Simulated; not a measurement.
Input file for the program: R-r2SCAN/def2-TZVPPD on H2O (SMILES O). Files ending in .json are basis or fitting sets from the Basis Set Exchange.

Input:
```yaml
crystal:
  periodic: [false, false, false]
  atoms:
    - {symbol: O, position_ang: [0.04133241, 0.02045107, -0.11459284]}
    - {symbol: H, position_ang: [0.06208487, -0.06993120, 0.84396392]}
    - {symbol: H, position_ang: [-0.24688382, 0.92409894, -0.27728198]}
basis:
  gaussian:
    orbitals: def2-TZVPPD.json
hamiltonian:
  xc: {name: r2SCAN}
scf: {lower_state_search: off}
```

The log:

```
WARN dft: RAYON_NUM_THREADS=1 ignored (pool sized by the plan → 1); use --threads N
Functional definition: r2SCAN
these checks for a lower state are left out or cut short: stability, starts, cluster_reference, orbital_swaps, neighbouring_geometries, increment
integrals: 0.01 GiB planned
302 factors; their error is unknown
mean field: 0.12 GiB planned
mean field evaluation 1: about -2074.8440 eV, gradient 5.5e1 eV
mean field evaluation 2: about -2060.6049 eV, gradient 1.0e2 eV
mean field evaluation 4: about -2079.6465 eV, gradient 8.5e-1 eV
mean field evaluation 8: about -2079.6446 eV, gradient 2.4e-2 eV
mean field evaluation 16: about -2079.6446 eV, gradient 4.7e-7 eV
mean field -2079.64460734 eV, -76.4255296861 hartree, gradient 4.7e-7 eV, S^2 0.000000; 0 other end points of the search recorded, 0 dependent functions left out
reference -2079.64462122 eV, -76.4255301959 hartree; 5, 5 occupied and 69, 69 virtual orbitals, 302 factors
Total energy: -2079.64462122 eV, -76.4255301959 hartree
Checks for a lower state left out: stability, starts, cluster_reference, orbital_swaps, neighbouring_geometries, increment
```

The run converged.

Cost: very roughly 0.7 core-seconds.
